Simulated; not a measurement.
Consider the hydrogenolysis of a C–F bond: `NC(=S)CF` + H₂ → `CC(N)=S` + H–F.

Computed with an electronic-structure code on PBE0-D4/def2-TZVP structures; ΔE is electronic, products minus reactants. CCSD(T)/CBS is the MP2 limit (def2-TZVPP, def2-QZVPP) plus CCSD(T) − MP2 in def2-TZVPP, frozen cores. This one scheme is used for every species. Functionals use def2-TZVPP. B3LYP here is the variant with VWN-RPA as its local correlation; programs differ in this. HSE06 is defined as in plane-wave codes. One conformer a species, not always the lowest.

```json
{"level": "LDA (SPW92)", "ΔE (kcal/mol)": "-20.5", "difference from CCSD(T)/CBS": "4.2"}
{"level": "PBE-D4", "ΔE (kcal/mol)": "-21.1", "difference from CCSD(T)/CBS": "3.6"}
{"level": "revPBE-D4", "ΔE (kcal/mol)": "-21.0", "difference from CCSD(T)/CBS": "3.7"}
{"level": "BLYP-D4", "ΔE (kcal/mol)": "-19.8", "difference from CCSD(T)/CBS": "4.9"}
{"level": "r2SCAN-D4", "ΔE (kcal/mol)": "-20.8", "difference from CCSD(T)/CBS": "3.9"}
{"level": "B97M-V", "ΔE (kcal/mol)": "-21.6", "difference from CCSD(T)/CBS": "3.1"}
{"level": "PBE0-D4", "ΔE (kcal/mol)": "-23.0", "difference from CCSD(T)/CBS": "1.7"}
{"level": "B3LYP-D4", "ΔE (kcal/mol)": "-21.4", "difference from CCSD(T)/CBS": "3.3"}
{"level": "r2SCANh-D4", "ΔE (kcal/mol)": "-21.6", "difference from CCSD(T)/CBS": "3.1"}
{"level": "r2SCAN0-D4", "ΔE (kcal/mol)": "-22.7", "difference from CCSD(T)/CBS": "2.0"}
{"level": "HSE06-D4", "ΔE (kcal/mol)": "-23.0", "difference from CCSD(T)/CBS": "1.7"}
{"level": "BHLYP-D4", "ΔE (kcal/mol)": "-22.7", "difference from CCSD(T)/CBS": "2.0"}
{"level": "ωB97X-V", "ΔE (kcal/mol)": "-21.3", "difference from CCSD(T)/CBS": "3.4"}
{"level": "ωB97M-V", "ΔE (kcal/mol)": "-22.1", "difference from CCSD(T)/CBS": "2.6"}
{"level": "B2PLYP", "ΔE (kcal/mol)": "-22.8", "difference from CCSD(T)/CBS": "1.9"}
{"level": "PBE-QIDH", "ΔE (kcal/mol)": "-24.5", "difference from CCSD(T)/CBS": "0.2"}
{"level": "PBE", "ΔE (kcal/mol)": "-21.4", "difference from CCSD(T)/CBS": "3.3"}
{"level": "revPBE", "ΔE (kcal/mol)": "-21.9", "difference from CCSD(T)/CBS": "2.8"}
{"level": "BLYP", "ΔE (kcal/mol)": "-20.4", "difference from CCSD(T)/CBS": "4.3"}
{"level": "r2SCAN", "ΔE (kcal/mol)": "-20.8", "difference from CCSD(T)/CBS": "3.9"}
{"level": "PBE0", "ΔE (kcal/mol)": "-23.3", "difference from CCSD(T)/CBS": "1.4"}
{"level": "r2SCANh", "ΔE (kcal/mol)": "-21.6", "difference from CCSD(T)/CBS": "3.1"}
{"level": "r2SCAN0", "ΔE (kcal/mol)": "-22.7", "difference from CCSD(T)/CBS": "2.0"}
{"level": "HSE06", "ΔE (kcal/mol)": "-23.3", "difference from CCSD(T)/CBS": "1.4"}
{"level": "BHLYP", "ΔE (kcal/mol)": "-23.0", "difference from CCSD(T)/CBS": "1.7"}
{"level": "CAM-B3LYP", "ΔE (kcal/mol)": "-21.6", "difference from CCSD(T)/CBS": "3.1"}
{"level": "LC-ωPBE", "ΔE (kcal/mol)": "-23.4", "difference from CCSD(T)/CBS": "1.3"}
{"level": "RPA@PBE/def2-TZVPP", "ΔE (kcal/mol)": "-22.0", "difference from CCSD(T)/CBS": "2.7"}
{"level": "HF/def2-SVP", "ΔE (kcal/mol)": "-21.5", "difference from CCSD(T)/CBS": "3.2"}
{"level": "MP2/def2-SVP", "ΔE (kcal/mol)": "-21.7", "difference from CCSD(T)/CBS": "3.0"}
{"level": "CCSD(T)/def2-SVP", "ΔE (kcal/mol)": "-20.6", "difference from CCSD(T)/CBS": "4.1"}
{"level": "MP2/def2-TZVPP", "ΔE (kcal/mol)": "-25.2", "difference from CCSD(T)/CBS": "-0.5"}
{"level": "SCS-MP2/def2-TZVPP", "ΔE (kcal/mol)": "-24.1", "difference from CCSD(T)/CBS": "0.6"}
{"level": "CCSD/def2-TZVPP", "ΔE (kcal/mol)": "-24.5", "difference from CCSD(T)/CBS": "0.2"}
{"level": "HF/def2-QZVPP", "ΔE (kcal/mol)": "-24.0", "difference from CCSD(T)/CBS": "0.7"}
{"level": "MP2/def2-QZVPP", "ΔE (kcal/mol)": "-25.8", "difference from CCSD(T)/CBS": "-1.1"}
{"level": "SCS-MP2/def2-QZVPP", "ΔE (kcal/mol)": "-24.7", "difference from CCSD(T)/CBS": "0.0"}
{"level": "HF/CBS(def2)", "ΔE (kcal/mol)": "-24.0", "difference from CCSD(T)/CBS": "0.7"}
{"level": "MP2/CBS(def2)", "ΔE (kcal/mol)": "-26.1", "difference from CCSD(T)/CBS": "-1.4"}
{"level": "CCSD/CBS(def2)", "ΔE (kcal/mol)": "-25.4", "difference from CCSD(T)/CBS": "-0.7"}
{"level": "CCSD(T)/CBS", "ΔE (kcal/mol)": "-24.7", "difference from CCSD(T)/CBS": "0"}
```

Largest T1 diagnostic among the species: 0.016.

From BLYP to BHLYP (50 % exact exchange), in def2-TZVPP and without D4, ΔE moves by −2.6 kcal/mol. Leaving LDA and LC-ωPBE aside and taking each functional with its dispersion term where it has one, the values spread over 4.8 kcal/mol, from PBE-QIDH to BLYP-D4. LDA lies +0.9 kcal/mol from PBE without D4. At CCSD(T), def2-SVP lies +4.1 kcal/mol from the extrapolated value and def2-TZVPP +0.9 kcal/mol.

CCSD(T)/CBS has its own doubt, a few kJ/mol and more with outer-core shells, so smaller differences from it don't rank the levels.

Wall times of runs on species here (2 to 9 atoms): CCSD(T)/def2-QZVPP single point (2 runs), 0.15 to 0.75 s each; PBE0-D4/def2-TZVPP single point (4 runs), 0.05 to 3.8 s each; B3LYP-D4/def2-TZVPP single point (4 runs), 0.1 to 6 s each; LC-wPBE/def2-TZVPP single point (2 runs), 2.5 to 3.6 s each; wB97M-V/def2-TZVPP single point (4 runs), 0.15 to 16 s each; PBE0-D4/def2-TZVP vibrational analysis (4 runs), 0.15 s to 3 min each. They ran on 2 threads of Arm Neoverse V1 or Arm Neoverse V2 (where recorded). Some hosts were shared, and the program was a development build.
